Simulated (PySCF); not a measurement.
Species: 2-pentanol, C5H12O.
Atom-mapped SMILES: `[CH3:1][CH2:2][CH2:3][C@@H:4]([CH3:5])[OH:6]` (hydrogens: H7, H8, H9 on C1; H10, H11 on C2; H12, H13 on C3; H14 on C4; H15, H16, H17 on C5; H18 on O6)

The same species was optimised twice, with GFN2-xTB and with PBE0-D3(BJ)/def2-SVP (PySCF), and the same property calculations (PySCF, gas phase) were run on both structures.

```
     coordinate  GFN2-xTB  PBE0-D3(BJ)/def2-SVP  change
      C3–C4 (Å)     1.530                 1.520  -0.010
      C4–C5 (Å)     1.529                 1.520  -0.009
      C2–C3 (Å)     1.527                 1.521  -0.006
      C4–O6 (Å)     1.415                 1.412  -0.003
      C1–C2 (Å)     1.523                 1.520  -0.003
   C2–C3–C4 (°)     112.1                 113.9    +1.8
   C1–C2–C3 (°)     111.7                 113.1    +1.4
   C3–C4–C5 (°)     111.3                 112.3    +1.0
   C3–C4–O6 (°)     107.6                 107.2    -0.4
   C5–C4–O6 (°)     111.0                 111.1    +0.1
C1–C2–C3–C4 (°)       180                   180       0
C2–C3–C4–C5 (°)       176                   178      +2
```

Rotational constants: A = 7294, B = 1755, C = 1525 MHz (GFN2-xTB) against A = 7336, B = 1749, C = 1521 MHz (PBE0-D3(BJ)/def2-SVP). Point groups within 0.08 Å: C1 and C1.

On the GFN2-xTB structure: HOMO (eV) -7.67 [PBE0/pcSseg-1]; LUMO (eV) 1.31 [PBE0/pcSseg-1]; dipole (D) 1.57 [PBE0/pcSseg-1]; GIAO shielding of C1 (ppm) 169.8 [PBE0/pcSseg-1]; GIAO shielding of C2 (ppm) 161.8 [PBE0/pcSseg-1]; GIAO shielding of C3 (ppm) 141.6 [PBE0/pcSseg-1]; GIAO shielding of C4 (ppm) 114.1 [PBE0/pcSseg-1]; GIAO shielding of C5 (ppm) 158.3 [PBE0/pcSseg-1]; GIAO shielding of O6 (ppm) 265.9 [PBE0/pcSseg-1].

**Question.** What do these properties become on the PBE0-D3(BJ)/def2-SVP structure?

**Answer.** 
```csv
property,level,on GFN2-xTB,on PBE0-D3(BJ)/def2-SVP,change
HOMO (eV),PBE0/pcSseg-1,-7.67,-7.71,-0.04
LUMO (eV),PBE0/pcSseg-1,1.31,1.27,-0.04
dipole (D),PBE0/pcSseg-1,1.57,1.57,0.00
"energy, GFN2-xTB geometry as zero (kcal/mol)",PBE0/pcSseg-1,0.0,-0.6,-0.6
GIAO shielding of C1 (ppm),PBE0/pcSseg-1,169.8,168.0,-1.8
GIAO shielding of C2 (ppm),PBE0/pcSseg-1,161.8,161.3,-0.5
GIAO shielding of C3 (ppm),PBE0/pcSseg-1,141.6,141.4,-0.2
GIAO shielding of C4 (ppm),PBE0/pcSseg-1,114.1,115.1,+1.0
GIAO shielding of C5 (ppm),PBE0/pcSseg-1,158.3,156.5,-1.8
GIAO shielding of O6 (ppm),PBE0/pcSseg-1,265.9,267.2,+1.3
```

The heavy atoms differ by 0.021 Å rms after alignment. Among bonds between heavy atoms C3–C4 and C4–C5 change most and about equally (-0.010 to -0.009 Å). Changes are differences of the printed values. Neither structure is proved a minimum here.

Conformer computed: `[CH3:1][CH2:2][CH2:3][C@@H:4]([CH3:5])[OH:6]`: C1–C2–C3–C4 180°, C2–C3–C4–C5 178°, H–O6–C4–C3 176°.

Wall time of the runs with 18 atoms in the input: PBE0-D3(BJ)/def2-SVP geometry optimisation, 21 s; PBE0/pcSseg-1 NMR shielding (2 runs), 13 to 42 s each. They ran on one thread (processor not recorded). The times give a sense of scale, and aren't a controlled comparison.
